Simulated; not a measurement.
A made-up structure of C2H3NS, singlet:

```tsv
atom	x (Å)	y (Å)	z (Å)
C1	-0.6084	0.7237	-0.1919
S2	0.7466	0.3219	0.9375
C3	1.1053	-1.2281	0.3989
N4	1.3748	-2.2964	0.0501
H5	-0.2609	0.7126	-1.2228
H6	0.8430	0.7196	2.2345
H7	-1.4379	0.0337	-0.0522
```

It is relaxed with PBE-D4/def2-SVP and then PBE0-D4/def2-TZVP. Atoms count as bonded within 1.22 times the sum of their covalent radii (H–H: 0.88 Å). The end point is not checked to be a true minimum.

Task: Does its bonding change? (Judge from chemistry; the calculation decides.)

Result: Computed: No: no bond forms or breaks.

Where it ends: The first stage lowers the energy by 1.98 eV in 11 steps. It ends as C₂H₃NS ([CH2][SH][C][N]):
```xyz
7
angstrom
C -0.5905 0.7686 -0.1687
S 0.8203 0.3939 0.5409
C 1.3486 -1.3898 0.5824
N 1.6286 -2.4967 0.4128
H -0.4661 1.1147 -1.1858
H 0.5373 0.3079 1.8549
H -1.5156 0.2884 0.1176
```

Labels in which every atom is bracketed show which atoms are joined, not bond orders.

For scale, one of the runs: PBE0-D4/def2-TZVP relaxation, 148 basis functions, launched by `dft run in.yaml --threads 2 --pin off --events-out ev --progress --plain --max-ram 4352MiB`. The run took about 32 s on 2 CPU threads of an Arm Neoverse V2 (shared host).
